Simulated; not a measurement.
Input file for the program: R-RI-MP2/aug-cc-pV(Q+d)Z on Si2H6 (SMILES [SiH3][SiH3]). Files ending in .json are basis or fitting sets from the Basis Set Exchange.

Input:
```yaml
crystal:
  periodic: [false, false, false]
  atoms:
    - {symbol: Si, position_ang: [1.25084799, -0.13110778, 3.68506150]}
    - {symbol: Si, position_ang: [-0.98875350, 0.56821351, 3.52858969]}
    - {symbol: H, position_ang: [2.09813491, 0.58716067, 2.70332862]}
    - {symbol: H, position_ang: [1.36843146, -1.58798144, 3.44477564]}
    - {symbol: H, position_ang: [1.78008701, 0.16021978, 5.04220454]}
    - {symbol: H, position_ang: [-1.47700881, 1.03653972, 4.85103663]}
    - {symbol: H, position_ang: [-1.86761891, -0.53863766, 3.08228289]}
    - {symbol: H, position_ang: [-1.12509659, 1.69242701, 2.57033655]}
basis:
  gaussian:
    orbitals: aug-cc-pV_Q+d_Z.json
    fitting: {mean_field: def2-universal-JKFIT, correlation: aug-cc-pVQZ-RIFIT.json}
magnetization: {spin_polarized: false}
correlation: {method: mp2, electrons: outside_noble_gas}
scf: {lower_state_search: off}
```

Program output:

```
WARN dft: RAYON_NUM_THREADS=1 ignored (pool sized by the plan → 1); use --threads N
Functional definition: HF
these checks for a lower state are left out or cut short: stability, starts, cluster_reference, orbital_swaps, neighbouring_geometries, increment
integrals: 0.68 GiB planned
364 factors; integrals over basis functions are off by at most 6.1e0 eV
mean field: 1.02 GiB planned
mean field evaluation 1: about -15818.9591 eV, gradient 1.4e1 eV
mean field evaluation 2: about -15820.0608 eV, gradient 4.3e0 eV
mean field evaluation 4: about -15820.1997 eV, gradient 1.4e-1 eV
mean field -15820.19989541 eV, -581.3816228396 hartree, gradient 4.9e-6 eV, S^2 0.000000; 0 other end points of the search recorded, 0 dependent functions left out
10 core orbitals not correlated
868 factors; their error is unknown
reference -15820.19989541 eV, -581.3816228396 hartree; 7, 7 occupied and 437, 437 virtual orbitals, 868 factors
second order -7.76057576 eV of doubles, -0.00000000 eV of singles
Total energy: -15827.96047117 eV, -581.6668187384 hartree
Checks for a lower state left out: stability, starts, cluster_reference, orbital_swaps, neighbouring_geometries, increment
```

The run converged.

Cost: very roughly 4 core-seconds.
